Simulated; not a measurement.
Nudged elastic band run: BH₅O

The input (input.yaml):

```yaml
crystal:
  periodic: [false, false, false]
  atoms:
    - { symbol: B, position_ang: [0.212135, 0.420334, -0.889526] }
    - { symbol: O, position_ang: [1.104877, -0.578822, -0.656986] }
    - { symbol: H, position_ang: [-0.752256, 0.133231, -1.547504] }
    - { symbol: H, position_ang: [0.401414, 1.530004, -0.452276] }
    - { symbol: H, position_ang: [-1.203927, -0.887315, 1.695229] }
    - { symbol: H, position_ang: [-1.626137, -0.329555, 1.973966] }
    - { symbol: H, position_ang: [1.863893, -0.287876, -0.123006] }
basis:
  gaussian: { orbitals: def2-TZVP }
hamiltonian:
  xc: pbe
neb:
  order_check: false
  images: 9
  f_tol: 0.05
  max_iterations: 60
  final_atoms:
    - { symbol: B, position_ang: [-0.41465795, 0.54386895, -0.22604866] }
    - { symbol: O, position_ang: [0.67770583, -0.75618987, -0.01608705] }
    - { symbol: H, position_ang: [-1.16567358, 0.09940479, -1.06367985] }
    - { symbol: H, position_ang: [0.32488798, 1.42793369, -0.59361262] }
    - { symbol: H, position_ang: [0.16865838, -1.5109187, 0.33451136] }
    - { symbol: H, position_ang: [-0.89603233, 0.69263848, 0.88047217] }
    - { symbol: H, position_ang: [1.30511068, -0.49673633, 0.68434165] }
  initial_path:
    images:
      - { positions_ang: [[0.212135, 0.420334, -0.889526], [1.104877, -0.578822, -0.656986], [-0.752256, 0.133231, -1.547504], [0.401414, 1.530004, -0.452276], [-1.203927, -0.887315, 1.695229], [-1.626137, -0.329555, 1.973966], [1.863893, -0.287876, -0.123006]] }
      - { positions_ang: [[0.09874175, 0.41592542, -0.78154993], [1.04342804, -0.63922522, -0.53538829], [-0.80326521, 0.12981517, -1.49201918], [0.34926243, 1.51291744, -0.40359653], [-1.00104699, -0.82234809, 1.49696952], [-1.50069072, -0.27416768, 1.76758501], [1.8135697, -0.32291604, -0.0521036]] }
      - { positions_ang: [[-0.0146515, 0.41151684, -0.67357386], [0.98197908, -0.69962843, -0.41379058], [-0.85427443, 0.12639933, -1.43653435], [0.29711086, 1.49583088, -0.35491706], [-0.79816697, -0.75738119, 1.29871003], [-1.37524445, -0.21878036, 1.56120401], [1.7632464, -0.35795608, 0.0187988]] }
      - { positions_ang: [[-0.12804474, 0.40710827, -0.56559778], [0.92053013, -0.76003165, -0.29219287], [-0.90528364, 0.1229835, -1.38104953], [0.24495929, 1.47874432, -0.30623758], [-0.59528696, -0.69241428, 1.10045055], [-1.24979817, -0.16339304, 1.35482302], [1.7129231, -0.39299611, 0.0897012]] }
      - { positions_ang: [[-0.24143799, 0.40269969, -0.45762171], [0.85908117, -0.82043486, -0.17059516], [-0.95629286, 0.11956766, -1.3255647], [0.19280772, 1.46165776, -0.25755811], [-0.39240695, -0.62744738, 0.90219106], [-1.1243519, -0.10800572, 1.14844203], [1.6625998, -0.42803615, 0.1606036]] }
      - { positions_ang: [[-0.35483124, 0.39829111, -0.34964564], [0.79763221, -0.88083808, -0.04899745], [-1.00730207, 0.11615183, -1.27007988], [0.14065615, 1.4445712, -0.20887864], [-0.18952694, -0.56248047, 0.70393158], [-0.99890562, -0.0526184, 0.94206103], [1.6122765, -0.46307619, 0.23150599]] }
      - { positions_ang: [[-0.36679658, 0.42740668, -0.32492625], [0.77364694, -0.85590844, -0.04241537], [-1.03897637, 0.11280242, -1.22879987], [0.17750252, 1.4412437, -0.28582544], [-0.11788987, -0.75216812, 0.63004754], [-0.97833096, 0.09643298, 0.92974326], [1.55084334, -0.46980822, 0.32207313]] }
      - { positions_ang: [[-0.37876192, 0.45652225, -0.30020685], [0.74966166, -0.8309788, -0.03583329], [-1.07065067, 0.10945301, -1.18751987], [0.21434888, 1.4379162, -0.36277223], [-0.04625281, -0.94185576, 0.55616349], [-0.9577563, 0.24548435, 0.91742549], [1.48941017, -0.47654025, 0.41264026]] }
      - { positions_ang: [[-0.39072727, 0.48563781, -0.27548745], [0.72567638, -0.80604915, -0.02925121], [-1.10232498, 0.10610361, -1.14623986], [0.25119525, 1.4345887, -0.43971903], [0.02538425, -1.13154341, 0.48227945], [-0.93718165, 0.39453573, 0.90510772], [1.42797701, -0.48327228, 0.50320739]] }
      - { positions_ang: [[-0.40269261, 0.51475338, -0.25076806], [0.7016911, -0.78111951, -0.02266913], [-1.13399928, 0.1027542, -1.10495985], [0.28804161, 1.43126119, -0.51666583], [0.09702132, -1.32123106, 0.40839541], [-0.91660699, 0.5435871, 0.89278994], [1.36654384, -0.49000431, 0.59377452]] }
      - { positions_ang: [[-0.41465795, 0.54386895, -0.22604866], [0.67770583, -0.75618987, -0.01608705], [-1.16567358, 0.09940479, -1.06367985], [0.32488798, 1.42793369, -0.59361262], [0.16865838, -1.5109187, 0.33451136], [-0.89603233, 0.69263848, 0.88047217], [1.30511068, -0.49673633, 0.68434165]] }
```

Run as:

```bash
$ dft run input.yaml --threads 2 --pin off --max-ram 3072MiB --backend cpu --events-out ev --progress --plain --runs-dir out
```

Output, in part (warnings, iteration lines, the closing report on the highest movable image, with atoms numbered from 0):

```
NEB end point (image 0): max|allowed force component| = 2.492e-2 eV/Å (the criterion of neb.relax_end_points is 1.000e-2)
NEB end point (image 10): max|allowed force component| = 1.348e-2 eV/Å (the criterion of neb.relax_end_points is 1.000e-2)
NEB iter   1: max|band force component| = 3.656e0 eV/Å  barrier→ = 1.8294 eV  barrier← = 1.1656 eV  Δτ_max = 0.1974 Å  (263 SCF iters)
NEB iter   2: max|band force component| = 2.627e0 eV/Å  barrier→ = 1.5941 eV  barrier← = 0.9303 eV  Δτ_max = 0.1983 Å  (271 SCF iters)
NEB iter   3: max|band force component| = 9.483e0 eV/Å  barrier→ = 1.8053 eV  barrier← = 1.1416 eV  Δτ_max = 0.0989 Å  (277 SCF iters)
NEB iter   4: max|band force component| = 4.635e0 eV/Å  barrier→ = 1.4568 eV  barrier← = 0.7931 eV  Δτ_max = 0.1922 Å  (243 SCF iters)
NEB iter   5: max|band force component| = 1.326e0 eV/Å  barrier→ = 1.2839 eV  barrier← = 0.6202 eV  Δτ_max = 0.0598 Å  (262 SCF iters)
NEB iter   6: max|band force component| = 7.089e-1 eV/Å  barrier→ = 1.2927 eV  barrier← = 0.6290 eV  CI = image 6  Δτ_max = 0.1535 Å  (247 SCF iters)
NEB iter   7: max|band force component| = 5.462e-1 eV/Å  barrier→ = 1.4355 eV  barrier← = 0.7718 eV  CI = image 6  Δτ_max = 0.0637 Å  (257 SCF iters)
NEB iter   8: max|band force component| = 3.268e-1 eV/Å  barrier→ = 1.4174 eV  barrier← = 0.7536 eV  CI = image 6  Δτ_max = 0.0579 Å  (251 SCF iters)
NEB iter   9: max|band force component| = 6.401e-2 eV/Å  barrier→ = 1.4161 eV  barrier← = 0.7523 eV  CI = image 6  Δτ_max = 0.0853 Å  (251 SCF iters)
NEB iter  10: max|band force component| = 1.542e-1 eV/Å  barrier→ = 1.4156 eV  barrier← = 0.7519 eV  CI = image 6  Δτ_max = 0.0426 Å  (258 SCF iters)
NEB iter  11: max|band force component| = 7.126e-2 eV/Å  barrier→ = 1.4155 eV  barrier← = 0.7518 eV  CI = image 6  Δτ_max = 0.0064 Å  (257 SCF iters)
NEB iter  12: max|band force component| = 1.270e-2 eV/Å  barrier→ = 1.4155 eV  barrier← = 0.7517 eV  CI = image 6  Δτ_max = 0.0000 Å  (536 SCF iters)
Total energy: -2800.91825389 eV, -102.9318472997 hartree
Atom 0 at    -0.299671     0.325053    -0.311356 Å, force     0.000559     0.004832    -0.003230 eV/Å
Atom 1 at     0.754228    -0.860968    -0.092400 Å, force     0.000517    -0.002400    -0.001204 eV/Å
Atom 2 at    -1.048194     0.084924    -1.217158 Å, force    -0.000495    -0.002231     0.001106 eV/Å
Atom 3 at     0.175111     1.421942    -0.177253 Å, force     0.000912    -0.001146     0.001463 eV/Å
Atom 4 at    -0.176611    -0.574136     0.740345 Å, force     0.000205    -0.000598     0.000458 eV/Å
Atom 5 at    -0.983685     0.075724     0.809550 Å, force    -0.000848     0.000082     0.000712 eV/Å
Atom 6 at     1.578822    -0.472537     0.248169 Å, force    -0.000849     0.001461     0.000695 eV/Å
Dipole moment:     0.242520    -0.009134     0.346505 e Å
```

The run converged. A vibrational analysis at the climbing image gives one clearly imaginary mode, 1173i cm⁻¹: a first-order saddle point. The orbitals stay closed-shell, which can raise the energy where a bond breaks towards radicals; this wasn't checked here.

Final band (atoms are numbered from 1 in the order of the input):

```tsv
image	path coordinate (Å)	energy (kcal/mol)	H5–H6 (Å)	B1–H6 (Å)	O2–H5 (Å)
0	0.00	0.0	0.75	3.48	3.31
1	0.47	0.0	0.75	3.11	3.42
2	0.93	0.3	0.75	2.79	2.98
3	1.40	1.8	0.75	2.42	2.58
4	1.86	6.5	0.75	2.04	2.19
5	2.33	18.3	0.79	1.62	1.77
6	2.79	32.6	1.04	1.34	1.28
7	3.29	21.2	1.60	1.24	1.00
8	3.79	16.0	2.21	1.21	0.97
9	4.29	15.6	2.36	1.22	0.97
10	4.79	15.3	2.51	1.22	0.98
```

Time of the run: 61 s on 2 threads of AMD EPYC 7R43 64-Core Processor (Zen 3), with other jobs on the host, peak memory 0.14 GiB.
